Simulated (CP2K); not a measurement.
**DFTB2 run of C4H10S (diethyl sulfide)**

Aim: the energy change on altering one bond length of C4H10S (diethyl sulfide) at DFTB2, from 2 runs. 

The calculation is run with CP2K 2026.2.

3 further runs of the same task are left out: 3 that didn't finish.

### 1 Starting point

C4H10S has 15 atoms, charge 0, and is taken as a singlet. As SMILES, `CCSCC`. The coordinates come from a PBE0-D4/def2-TZVP relaxation. This is one conformer, not always the lowest.

Bond lengths: C1–C2 1.516 Å, C2–S3 1.806 Å, S3–C4 1.806 Å, C4–C5 1.515 Å, C1–H6 1.091 Å, C1–H7 1.094 Å, C1–H8 1.092 Å, C2–H9 1.093 Å, C2–H10 1.093 Å, C4–H11 1.093 Å, C4–H12 1.093 Å, C5–H13 1.092 Å, C5–H14 1.093 Å, C5–H15 1.094 Å. Some angles: C1–C2–S3 114.8°, C2–S3–C4 102.2°, S3–C4–C5 114.8°, C1–C2–H9 110.5°, C1–C2–H10 111.2°, S3–C2–H9 103.6°, S3–C2–H10 109.5°, C2–C1–H6 110.9°, C2–C1–H7 110.4°, C2–C1–H8 111.5°.

### 2 A single-point energy at DFTB2

molecule.pdb

```
HETATM    1 C    MOL A   1      -1.974   0.077  -0.225  1.00  0.00           C
HETATM    2 C    MOL A   1      -0.909  -0.781  -0.879  1.00  0.00           C
HETATM    3 S    MOL A   1       0.235  -1.577   0.270  1.00  0.00           S
HETATM    4 C    MOL A   1       1.047  -0.160   1.042  1.00  0.00           C
HETATM    5 C    MOL A   1       1.852   0.706   0.095  1.00  0.00           C
HETATM    6 H    MOL A   1      -2.543  -0.499   0.506  1.00  0.00           H
HETATM    7 H    MOL A   1      -2.667   0.465  -0.977  1.00  0.00           H
HETATM    8 H    MOL A   1      -1.537   0.936   0.289  1.00  0.00           H
HETATM    9 H    MOL A   1      -1.366  -1.620  -1.410  1.00  0.00           H
HETATM   10 H    MOL A   1      -0.344  -0.213  -1.622  1.00  0.00           H
HETATM   11 H    MOL A   1       0.307   0.432   1.587  1.00  0.00           H
HETATM   12 H    MOL A   1       1.697  -0.615   1.794  1.00  0.00           H
HETATM   13 H    MOL A   1       2.598   0.112  -0.437  1.00  0.00           H
HETATM   14 H    MOL A   1       1.214   1.189  -0.649  1.00  0.00           H
HETATM   15 H    MOL A   1       2.368   1.498   0.646  1.00  0.00           H
END
```

calc.inp

```
&GLOBAL
 PROJECT calc
 RUN_TYPE ENERGY
 PRINT_LEVEL MEDIUM
&END GLOBAL
&FORCE_EVAL
 METHOD QUICKSTEP
 &DFT
  &QS
   METHOD DFTB
   EPS_DEFAULT 1.0E-10
   &DFTB
    SELF_CONSISTENT T
    &PARAMETER
     PARAM_FILE_PATH DFTB/scc
     PARAM_FILE_NAME scc_parameter
     UFF_FORCE_FIELD uff_table
    &END PARAMETER
   &END DFTB
  &END QS
  &POISSON
   PERIODIC NONE
   POISSON_SOLVER ANALYTIC
  &END POISSON
  &SCF
   SCF_GUESS ATOMIC
   EPS_SCF 1.0E-06
   MAX_SCF 40
   &OT
    MINIMIZER CG
    PRECONDITIONER FULL_SINGLE_INVERSE
   &END OT
   &OUTER_SCF
    EPS_SCF 1.0E-06
    MAX_SCF 10
   &END OUTER_SCF
  &END SCF
  &PRINT
   &MOMENTS
    PERIODIC F
    REFERENCE COM
    MAX_MOMENT 1
   &END MOMENTS
   &MO_CUBES
    NLUMO 3
    NHOMO -1
    WRITE_CUBE F
   &END MO_CUBES
   &HIRSHFELD OFF
   &END HIRSHFELD
  &END PRINT
 &END DFT
 &SUBSYS
  &CELL
   ABC 15.3 13.1 13.4
   PERIODIC NONE
  &END CELL
  &TOPOLOGY
   COORD_FILE_NAME molecule.pdb
   COORD_FILE_FORMAT PDB
   CONN_FILE_FORMAT OFF
   &CENTER_COORDINATES
   &END CENTER_COORDINATES
  &END TOPOLOGY
 &END SUBSYS
&END FORCE_EVAL
```

The run is started by

```console
$ OMP_NUM_THREADS=1 cp2k.psmp -i calc.inp -o calc.out
```

Output:

```text
CP2K| version string:                                       CP2K version 2026.2
[...]
 GLOBAL| Method name                                                        CP2K
[...]
 GLOBAL| Run type                                                         ENERGY
[...]
                             - Atoms:                                         15
[...]
                             - Spherical basis functions:                     35
[...]
 Number of electrons:                                                         32
[...]
     1 OT CG       0.80E-01    0.0     0.21754514       -10.1114334169 -1.01E+01
[...]
    19 OT CG       0.15E+00    0.0     0.00000076       -13.0772223131 -1.15E-10
  *** SCF run converged in    19 steps ***
[...]
 TB_DIPOLE| Moment [Debye]         -0.17543719       1.16537049      -0.19822285
 TB_DIPOLE| Derivative [a.u.]       0.00000000       0.00000000       0.00000000
 *** WARNING in qs_scf_post_tb.F:608 :: Printing of MO cube files not ***
 *** implemented for TB methods.                                      ***
 ENERGY| Total FORCE_EVAL ( QS ) energy [hartree]            -13.077222313118440
[...]
```

It took 0.5 s on 1 thread of Arm Neoverse V1, shared host.

### 3 The distorted shape at the same level

molecule.pdb, as its differences from that of step 2:

```diff
@@ -1,2 +1,2 @@
-HETATM    1 C    MOL A   1      -1.974   0.077  -0.225  1.00  0.00           C
+HETATM    1 C    MOL A   1      -2.293   0.335  -0.029  1.00  0.00           C
 HETATM    2 C    MOL A   1      -0.909  -0.781  -0.879  1.00  0.00           C
@@ -5,5 +5,5 @@
 HETATM    5 C    MOL A   1       1.852   0.706   0.095  1.00  0.00           C
-HETATM    6 H    MOL A   1      -2.543  -0.499   0.506  1.00  0.00           H
-HETATM    7 H    MOL A   1      -2.667   0.465  -0.977  1.00  0.00           H
-HETATM    8 H    MOL A   1      -1.537   0.936   0.289  1.00  0.00           H
+HETATM    6 H    MOL A   1      -2.862  -0.242   0.702  1.00  0.00           H
+HETATM    7 H    MOL A   1      -2.986   0.722  -0.781  1.00  0.00           H
+HETATM    8 H    MOL A   1      -1.856   1.194   0.486  1.00  0.00           H
 HETATM    9 H    MOL A   1      -1.366  -1.620  -1.410  1.00  0.00           H
```

run.inp

```
&GLOBAL
  PROJECT_NAME run
  RUN_TYPE ENERGY
  PRINT_LEVEL MEDIUM
&END GLOBAL

&FORCE_EVAL
  METHOD QS
  &DFT
    &QS
      METHOD DFTB
      EPS_DEFAULT 1.0E-10
      &DFTB
        SELF_CONSISTENT T
        &PARAMETER
          PARAM_FILE_PATH DFTB/scc
          PARAM_FILE_NAME scc_parameter
          UFF_FORCE_FIELD uff_table
        &END PARAMETER
      &END DFTB
    &END QS
    &POISSON
      PERIODIC NONE
      POISSON_SOLVER ANALYTIC
    &END POISSON
    &SCF
      SCF_GUESS ATOMIC
      EPS_SCF 1.0E-06
      MAX_SCF 40
      &OT
        MINIMIZER CG
        PRECONDITIONER FULL_SINGLE_INVERSE
      &END OT
      &OUTER_SCF
        EPS_SCF 1.0E-06
        MAX_SCF 10
      &END OUTER_SCF
    &END SCF
    &PRINT
      &MOMENTS
        PERIODIC F
        REFERENCE COM
        MAX_MOMENT 1
      &END MOMENTS
      &MO_CUBES
        NLUMO 3
        NHOMO -1
        WRITE_CUBE F
      &END MO_CUBES
      &HIRSHFELD OFF
      &END HIRSHFELD
    &END PRINT
  &END DFT
  &SUBSYS
    &CELL
      ABC 15.6 13.1 13.4
      PERIODIC NONE
    &END CELL
    &TOPOLOGY
      COORD_FILE_NAME molecule.pdb
      COORD_FILE_FORMAT PDB
      CONN_FILE_FORMAT OFF
      &CENTER_COORDINATES
      &END CENTER_COORDINATES
    &END TOPOLOGY
  &END SUBSYS
&END FORCE_EVAL
```

The run is started by

```console
$ OMP_NUM_THREADS=1 cp2k.psmp -i run.inp > run.out 2>&1
```

Output:

```text
CP2K| version string:                                       CP2K version 2026.2
[...]
 GLOBAL| Method name                                                        CP2K
[...]
 GLOBAL| Run type                                                         ENERGY
[...]
                             - Atoms:                                         15
[...]
                             - Spherical basis functions:                     35
[...]
 Number of electrons:                                                         32
[...]
     1 OT CG       0.80E-01    0.0     0.20454738       -10.0807226271 -1.01E+01
[...]
    21 OT CG       0.13E+00    0.0     0.00000070       -13.0238451327 -9.75E-11
  *** SCF run converged in    21 steps ***
[...]
 TB_DIPOLE| Moment [Debye]          0.03459505       1.07235895      -0.17512675
 TB_DIPOLE| Derivative [a.u.]       0.00000000       0.00000000       0.00000000
 *** WARNING in qs_scf_post_tb.F:608 :: Printing of MO cube files not ***
 *** implemented for TB methods.                                      ***
 ENERGY| Total FORCE_EVAL ( QS ) energy [hartree]            -13.023845132719083
[...]
```

Run time: 0.52 s. Hardware: 1 thread of Arm Neoverse V1, shared host.

### 4 Summary of results

At DFTB2:

| quantity | value |
| --- | --- |
| first shape: total energy | -13.07722 Eh |
| first shape: dipole moment (from atomic charges alone) | 1.20 D |
| distorted shape: total energy | -13.02385 Eh |
| distorted shape: dipole moment (from atomic charges alone) | 1.09 D |
| energy change with the C1–C2 bond stretched from 1.516 to 1.971 Å | 1.452 eV |

What this shows: With the C1–C2 bond stretched from 1.516 to 1.971 Å the energy rises by 1.45 eV (33 kcal/mol). The first shape isn't relaxed at this level, so the change isn't measured from a minimum. The dipole (first shape) comes from point charges on the atoms alone, without atomic dipoles, so it is partial. The dipole (distorted shape) comes from point charges on the atoms alone, without atomic dipoles, so it is partial.
